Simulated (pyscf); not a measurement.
H₃C–CH•–Br + hydrogen chloride (HCl) → H₃C–CH₂–Br + Cl atom (Cl•) (hydrogen abstraction; doublet surface; Cl–H broken, C–H formed). Structures and frequencies: ωB97X-D3(BJ)/def2-SVP in PySCF. Electronic energies (no zero-point energy) in kcal/mol from the separated reactants.

| level | barrier | reaction energy |
|---|---|---|
| ωB97X-D3(BJ)/def2-TZVP | 0.8 | +0.8 |
| PBE/def2-TZVP | -4.8 | +5.4 |
| r²SCAN/def2-TZVP | … | … |
| PBE0-D3(BJ)/def2-TZVP | -2.2 | +3.0 |
| M06-2X/def2-TZVP | 0.4 | 0.0 |
| ωB97M-D3(BJ)/def2-TZVP | … | +0.9 |

Q: Some entries are withheld; supply them.

A: 
- r²SCAN/def2-TZVP, barrier: -2.4
- r²SCAN/def2-TZVP, reaction energy: +5.9
- ωB97M-D3(BJ)/def2-TZVP, barrier: 1.7

At PBE, r²SCAN and PBE0-D3(BJ) the saddle geometry lies under the separated reactants; these are single points on the ωB97X-D3(BJ) saddle, not true barriers of those levels, whose own saddles, if they have any, were not located. At PBE, r²SCAN, PBE0-D3(BJ) this geometry lies under the product side: in single points on another level's saddle the reverse barrier vanishes, and the forward threshold there is about the reaction energy. One saddle was located; it need not be the lowest between these sides. The angle at the transferred H is 167°. Left out: the spin-orbit lowering of Cl. Elements up to Kr have no core potential and no relativistic terms here.
